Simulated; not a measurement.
Species: K (charge 0, doublet).

Property: electron affinity (to the singlet state of charge -1; a negative value means that the extra electron is unbound and the number depends on the basis; each state is the SCF solution reached for its spin; for the singlet the Hartree-Fock reference is unstable and T1 is 0.022), in eV. Correlated levels leave the core frozen unless marked. UHF or UKS for open shells. No spin-orbit coupling. The frozen core is the preceding noble-gas configuration, with the filled d and f shells of earlier blocks. The outer core of K, Ca and their heavier congeners is not correlated, a term that matters for these elements. Non-relativistic. Anions need diffuse functions: def2-D sets add few. Basis-set limits of correlation are two-point, X^-3; Hartree-Fock from the larger set. The bracket is a focal-point correction in the basis named.

```
level                                                          program  electron affinity (eV)
-------------------------------------------------------------  -------  ----------------------
HF/def2-SVPD                                                   unnamed                   -0.12
SVWN5/def2-TZVPD                                               unnamed                    0.52
PBE/def2-TZVPD                                                 unnamed                    0.47
PBE0/def2-TZVPD                                                unnamed                    0.44
CAM-B3LYP/def2-TZVPD                                           unnamed                    0.39
MP2/def2-SVPD                                                  unnamed                    0.21
MP2/def2-QZVPPD                                                unnamed                    0.21
SCS-MP2/def2-SVPD                                              unnamed                    0.27
SCS-MP2/def2-TZVPPD                                            unnamed                    0.27
CCSD/def2-TZVPPD                                               unnamed                    0.44
CCSD(T)/def2-SVPD                                              unnamed                    0.48
CCSD(T)/def2-QZVPPD                                            unnamed                    0.44
RI-MP2/CBS(def2-TZVPPD,def2-QZVPPD)+[CCSD(T)-MP2]/def2-SVPD    unnamed                    0.49
RI-MP2/CBS(def2-TZVPPD,def2-QZVPPD)+[CCSD(T)-MP2]/def2-QZVPPD  unnamed                    0.45
```

The program is a quantum-chemistry and plane-wave code.
